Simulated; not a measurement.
Two structures of C2H6FO (charge -1), singlet, reached by relaxing down either side of one saddle point (PBE0-D4/def2-TZVPD). Energies are electronic, without zero-point energy. Computed with an electronic-structure code (basis: def2-TZVPPD and def2-QZVPPD); correlated methods freeze the cores. Extrapolation: Hartree–Fock as exp(−7.88 √X), correlation as X^−2.97. First:

F1  (0.417, 2.894, -0.323)
C2  (0.142, 1.514, -0.529)
O3  (-0.331, -1.089, -0.733)
C4  (-0.161, -1.581, 0.494)
H5  (-0.682, 1.219, 0.114)
H6  (1.028, 0.937, -0.282)
H7  (-0.123, 1.370, -1.573)
H8  (-1.068, -2.078, 0.951)
H9  (0.133, -0.818, 1.285)
H10  (0.644, -2.369, 0.595)
(Å)

Second:

F1  (2.080, 1.154, 0.527)
C2  (-0.559, 0.727, -0.774)
O3  (-0.540, -0.679, -0.628)
C4  (0.076, -1.041, 0.592)
H5  (-1.354, 1.171, -0.147)
H6  (0.417, 1.156, -0.477)
H7  (-0.793, 0.941, -1.822)
H8  (0.301, -2.111, 0.537)
H9  (-0.617, -0.879, 1.439)
H10  (0.990, -0.438, 0.753)
(Å)

(1) Which bonds change from the first to the second?

(2) Give the saddle point's structure and its height above each. (Judge from chemistry; the value comes from the calculation.)

The T1 diagnostic stays at or below 0.019.

Results:

(1) [CH₃F ([CH3][F]) + CH₃O ([CH3][O])]⁻ → [C₂H₆O ([CH3][O][CH3]) + F]⁻; bonds formed: C2–O3; bonds broken: F1–C2.

(2) The calculation gives: 41.5 kJ/mol above the first and 126.0 kJ/mol above the second (CCSD(T) at an estimated basis limit (MP2 extrapolated from triple and quadruple zeta, plus CCSD(T) − MP2 in triple zeta)).
| atom | x (Å) | y (Å) | z (Å) |
| --- | --- | --- | --- |
| F1 | 0.7424 | 2.7136 | -0.4536 |
| C2 | 0.1186 | 1.0772 | -0.5188 |
| O3 | -0.5876 | -0.7286 | -0.6250 |
| C4 | -0.2333 | -1.3780 | 0.5067 |
| H5 | -0.4708 | 1.2188 | 0.3721 |
| H6 | 1.1051 | 0.6506 | -0.4426 |
| H7 | -0.3265 | 1.2294 | -1.4858 |
| H8 | -0.5979 | -2.4277 | 0.5325 |
| H9 | -0.6239 | -0.9080 | 1.4465 |
| H10 | 0.8739 | -1.4475 | 0.6680 |

Labels in which every atom is bracketed show which atoms are joined, not bond orders.

For scale, one of the runs: CCSD(T)/def2-TZVPPD, 256 basis functions, launched by `dft run in.yaml --threads 4 --pin off --events-out ev --progress --plain --max-ram 9574MiB`. Time: 2.1 min of wall clock on 4 CPU threads of a Oxide Virtual Turin-like; the host was shared. Peak host memory: 6.2 GiB.
